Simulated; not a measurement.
`C1OCOCO1`, charge 0, multiplicity 1.

Q: Give a relaxed structure at PBE0-D4/def2-TZVP. (Estimate.)

A: The calculation gave: 
```xyz
12

C     1.1515   -0.1226    0.6156
O     0.8057    0.9522   -0.2198
C    -0.5676    1.2050   -0.1443
O    -1.2997    0.1389   -0.6968
C    -0.6243   -1.0779   -0.4929
O     0.0979   -1.0469    0.7042
H     2.0492   -0.5740    0.1755
H     1.3517    0.2105    1.6412
H    -0.8688    1.3636    0.9018
H    -0.7741    2.0965   -0.7357
H     0.0495   -1.2783   -1.3390
H    -1.3710   -1.8670   -0.4100
```
Point group C2.
This is one stationary point; other conformers may exist.

Wall time of a run on this molecule (12 atoms): PBE0-D4/def2-TZVP relaxation, 8.5 s. It ran on one NVIDIA H100 GPU, with 2 threads of AMD EPYC 7R13. The host and GPU were shared with other jobs. The program was a development build.
